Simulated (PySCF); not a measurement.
Geometries of 4 isomers of C3H7N, from PBE0-D3(BJ)/def2-SVP geometry optimisation, gas phase in PySCF. One conformer each, no zero-point energy, no frequencies.

Problem. Which isomer lies lowest at this level?
A.
```xyz
11
angstrom
C      1.300   -0.532   -0.102
C      0.138    0.408    0.051
C     -1.227   -0.226    0.012
N      0.366    1.651    0.202
H      1.235   -1.082   -1.055
H      1.300   -1.286    0.702
H      2.240    0.032   -0.071
H     -2.025    0.521    0.134
H     -1.382   -0.753   -0.943
H     -1.327   -0.982    0.808
H     -0.519    2.162    0.294
```
B.
```xyz
11
angstrom
C     -1.241   -0.469    0.426
C     -0.631    0.827   -0.016
N      0.558    1.071   -0.378
C      1.541    0.015   -0.397
H     -0.519   -1.294    0.488
H     -2.046   -0.761   -0.268
H     -1.715   -0.343    1.413
H     -1.326    1.686   -0.027
H      1.240   -0.840   -1.029
H      1.745   -0.381    0.614
H      2.491    0.402   -0.795
```
C.
```xyz
11
angstrom
C      1.281    0.194   -0.183
C     -0.073   -0.423   -0.400
C     -1.302    0.294    0.003
N     -0.863   -0.891    0.727
H      1.270    0.877    0.682
H      1.602    0.772   -1.064
H      2.043   -0.579    0.005
H     -0.135   -1.084   -1.274
H     -2.228    0.183   -0.571
H     -1.179    1.280    0.470
H     -0.415   -0.623    1.604
```
D.
```xyz
11
angstrom
C      1.887   -0.088   -0.270
N      0.905    0.476    0.284
C     -0.297   -0.288    0.502
C     -1.486    0.373   -0.176
H      2.809    0.482   -0.455
H      1.880   -1.151   -0.592
H     -0.194   -1.341    0.163
H     -0.475   -0.316    1.591
H     -1.364    0.372   -1.270
H     -2.419   -0.158    0.066
H     -1.582    1.419    0.151
```

Solution. A. That is 2-propanimine, `CC(C)=N`, 11.9 kcal/mol below the next.

```
     SMILES         atoms numbered as above      E (Eh)  relative (kcal/mol)  relative (kJ/mol)  dipole (D)
    CC(C)=N    [CH3:1][C:2]([CH3:3])=[NH:4]  -172.94195                  0.0                0.0        2.35
    C/C=N\C    [CH3:1]/[CH:2]=[N:3]\[CH3:4]  -172.92302                 11.9               49.7        2.12
      C=NCC     [CH2:1]=[N:2][CH2:3][CH3:4]  -172.92174                 12.7               53.1        1.34
C[C@@H]1CN1  [CH3:1][C@@H:2]1[CH2:3][NH:4]1  -172.91335                 18.0               75.1        1.79
```

As drawn, the lowest has a C=N bond, which the highest lacks; the highest has a three-membered ring, which the lowest lacks.

Timing: 4 timed runs behind this (PBE0-D3(BJ)/def2-SVP geometry optimisation; inputs of 11 atoms) took 9.1 to 29 s of wall time each, on one thread of Arm Neoverse N1 or Arm Neoverse V1 (where recorded). Some hosts were shared with other jobs.
